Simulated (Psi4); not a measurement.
**wB97X/def2-TZVP run of CH3NO (formamide)**

What is the vertical ionisation energy of CH3NO (formamide) at wB97X/def2-TZVP? Input form: a Python script.

The calculation is run with Psi4 1.11.

2 further runs of the same task are left out: 2 set aside as unsound or not needed. Runs told in other sessions of the task aren't counted.

### 1 Starting point

The species is CH3NO (6 atoms), meant as a singlet with charge 0. As SMILES, `NC=O`. The coordinates come from a PBE0-D4/def2-TZVP relaxation. This is one conformer, not always the lowest.

Bond lengths: N1–C2 1.351 Å, C2–O3 1.206 Å, N1–H4 1.006 Å, N1–H5 1.003 Å, C2–H6 1.107 Å. Angles: N1–C2–O3 125.0°, N1–C2–H6 112.3°, O3–C2–H6 122.7°, C2–N1–H4 119.3°, C2–N1–H5 121.3°, H4–N1–H5 119.4°.

### 2 Energy and gradient at wB97X/def2-TZVP

File ch3no.py:

```python
import psi4

psi4.set_memory(2200000000)
psi4.set_num_threads(1)
psi4.set_output_file('run.log', False)

molecule = psi4.geometry("""
N      0.135720    -0.591040    -0.333010
C     -0.134250     0.561630     0.317700
O     -1.227890     0.902670     0.694540
H     -0.614220    -1.231790    -0.531520
H      1.068760    -0.819560    -0.622490
H      0.771890     1.178090     0.474790
symmetry c1
no_reorient
no_com
""")

psi4.set_options({
    'basis': 'def2-TZVP',
    'puream': True,
    'e_convergence': 1e-09,
    'd_convergence': 1e-08,
    'scf_type': 'pk',
    'dft_radial_points': 99,
    'dft_spherical_points': 590,
})

e, wfn = psi4.gradient("wb97x", return_wfn=True)
print('gradient / Eh bohr^-1')
print(e.np.round(6))
print(f'energy = {wfn.energy():.10f} Eh')
```

Started as:

```
$ python ch3no.py
```

run.log:

```text
[...]
  Running in c1 symmetry.
[...]
  Nuclear repulsion =   71.534479054465024
[...]
  Multiplicity = 1
[...]
  Nalpha       = 12
  Nbeta        = 12
[...]
    Number of basis functions: 111
[...]
   @RKS iter   1:  -169.73869730854526   -4.34908e-01   6.29053e-03 DIIS/ADIIS
[...]
   @RKS iter  11:  -169.92199332461303   -3.21450e-11   6.85450e-09 DIIS
[...]
    Orbital Energies [Eh]
    ---------------------
    Doubly Occupied:
       1A    -19.164354     2A    -14.423947     3A    -10.361592
       4A     -1.172065     5A     -1.046282     6A     -0.752547
       7A     -0.679798     8A     -0.599253     9A     -0.530589
      10A     -0.529278    11A     -0.386959    12A     -0.370348
[...]
  @RKS Final Energy:  -169.92199332461303
   => Energetics <=
    Nuclear Repulsion Energy =             71.5344790544650238
    One-Electron Energy =                -372.5511220295591670
    Two-Electron Energy =                 146.6049591855131666
    DFT Exchange-Correlation Energy =     -15.5103095350320324
    Empirical Dispersion Energy =           0.0000000000000000
    VV10 Nonlocal Energy =                  0.0000000000000000
    Total Energy =                       -169.9219933246130267
[...]
 Multipole Moments:
 ------------------------------------------------------------------------------------
     Multipole            Electronic (a.u.)      Nuclear  (a.u.)        Total (a.u.)
 ------------------------------------------------------------------------------------
 L = 1.  Multiply by 2.5417464519 to convert [e a0] to [Debye]
 Dipole X            :         17.1422481          -15.9722487            1.1699994
 Dipole Y            :        -11.3951784           10.5458056           -0.8493728
 Dipole Z            :         -9.0701598            8.4134953           -0.6566645
 Magnitude           :                                                    1.5879361
[...]
  -Total Gradient:
     Atom            X                  Y                   Z
    ------   -----------------  -----------------  -----------------
       1       -0.000330658633     0.003131493710     0.001700226456
       2       -0.001523190239    -0.002534980015    -0.001047257879
       3        0.000300468162     0.000116029430     0.000005199974
       4       -0.000447837851    -0.000607001229    -0.000236788640
       5        0.000837275274    -0.000265253343    -0.000293958607
       6        0.001155571979     0.000144004038    -0.000134292446
[...]
```

Standard output:

```text
gradient / Eh bohr^-1
[[-3.310e-04  3.131e-03  1.700e-03]
 [-1.523e-03 -2.535e-03 -1.047e-03]
 [ 3.000e-04  1.160e-04  5.000e-06]
 [-4.480e-04 -6.070e-04 -2.370e-04]
 [ 8.370e-04 -2.650e-04 -2.940e-04]
 [ 1.156e-03  1.440e-04 -1.340e-04]]
energy = -169.9219933246 Eh
```

Wall time 42 s (1 thread of Intel Xeon Platinum 8375C at 2.90GHz (Ice Lake), shared host); peak memory 0.98 GiB.

### 3 The doublet cation: a single-point energy at U-wB97X/def2-TZVP

File job.py:

```python
import psi4

psi4.set_memory(2200000000)
psi4.set_num_threads(1)
psi4.core.set_output_file('run.log', False)

molecule = psi4.geometry("""
1 2
N      0.25647363    -1.11690373    -0.62929770
C     -0.25369573     1.06132688     0.60036599
O     -2.32037581     1.70579908     1.31249038
H     -1.16070758    -2.32774574    -1.00442723
H      2.01966369    -1.54874394    -1.17633562
H      1.45866070     2.22626745     0.89722307
units bohr
symmetry c1
no_reorient
no_com
""")

psi4.set_options({
    'reference': 'uks',
    'puream': True,
    'e_convergence': 1e-09,
    'd_convergence': 1e-08,
    'scf_type': 'pk',
    'dft_radial_points': 99,
    'dft_spherical_points': 590,
    'maxiter': 100,
})

E, wfn = psi4.energy('wb97x/def2-TZVP', molecule=molecule, return_wfn=True)
print(f'wb97x/def2-TZVP energy: {E:.10f} Eh')
```

Started as:

```
$ python job.py
```

run.log:

```text
[...]
  Running in c1 symmetry.
[...]
  Nuclear repulsion =   71.534479097499300
[...]
  Multiplicity = 2
[...]
  Nalpha       = 12
  Nbeta        = 11
[...]
    Number of basis functions: 111
[...]
   @UKS iter   1:  -169.44518095732550   -1.41392e-01   4.21184e-03 ADIIS/DIIS
[...]
   @UKS iter  16:  -169.54519845912989   -8.49809e-12   5.44070e-09 DIIS
[...]
   @S^2 Observed:                7.558348816E-01
[...]
    Orbital Energies [Eh]
    ---------------------
    Alpha Occupied:
       1A    -19.599538     2A    -14.712989     3A    -10.678228
       4A     -1.569572     5A     -1.336695     6A     -1.049562
       7A     -0.981331     8A     -0.932302     9A     -0.870946
      10A     -0.869427    11A     -0.777647    12A     -0.692855
    Alpha Virtual:
      13A     -0.191894    14A     -0.079909    15A     -0.056611
      16A     -0.008881    17A     -0.002203    18A      0.061325
      19A      0.080094    20A      0.123424    21A      0.158377
      22A      0.212855    23A      0.233718    24A      0.246228
      25A      0.267457    26A      0.297548    27A      0.360030
[...]
  @UKS Final Energy:  -169.54519845912989
   => Energetics <=
    Nuclear Repulsion Energy =             71.5344790974993003
    One-Electron Energy =                -364.7738789084229438
    Two-Electron Energy =                 139.0230486678898103
    DFT Exchange-Correlation Energy =     -15.3288473160960486
    Empirical Dispersion Energy =           0.0000000000000000
    VV10 Nonlocal Energy =                  0.0000000000000000
    Total Energy =                       -169.5451984591298924
  UHF NO Occupations:
  HONO-2 :   10  A 1.9989735
  HONO-1 :   11  A 1.9988911
[...]
 Multipole Moments:
 ------------------------------------------------------------------------------------
     Multipole            Electronic (a.u.)      Nuclear  (a.u.)        Total (a.u.)
 ------------------------------------------------------------------------------------
 L = 1.  Multiply by 2.5417464519 to convert [e a0] to [Debye]
 Dipole X            :         16.2394684          -15.9722486            0.2672197
 Dipole Y            :        -10.4884005           10.5458056            0.0574050
 Dipole Z            :         -8.4324569            8.4134953           -0.0189616
 Magnitude           :                                                    0.2739731
[...]
```

The script printed:

```text
wb97x/def2-TZVP energy: -169.5451984591 Eh
```

It took 54 s on 1 thread of Intel Xeon Platinum 8375C at 2.90GHz (Ice Lake), shared host; peak memory 0.98 GiB.

### 4 What came out

At wB97X/def2-TZVP:

| quantity | value |
| --- | --- |
| singlet CH3NO: total energy | -169.92199 Eh |
| singlet CH3NO: dipole moment | 4.04 D |
| singlet CH3NO: HOMO energy | -10.08 eV |
| singlet CH3NO: LUMO energy | 2.98 eV |
| singlet CH3NO: HOMO–LUMO gap | 13.06 eV |
| singlet CH3NO: largest force on an atom | 0.184 eV/Å |
| doublet cation: total energy | -169.54520 Eh |
| doublet cation: HOMO energy (highest over α and β) | -18.59 eV |
| doublet cation: LUMO energy (lowest over α and β) | -10.36 eV |
| doublet cation: ⟨S²⟩ | 0.756 |
| vertical ionisation energy (to the doublet cation) | 10.253 eV |

What this shows: The vertical ionisation energy comes to 10.25 eV (236 kcal/mol). The negative HOMO energy of the first species, 10.08 eV, lies 0.18 eV below that difference. With no_com the log's rotational constants are taken about the origin, not the centre of mass, so they aren't the molecule's.
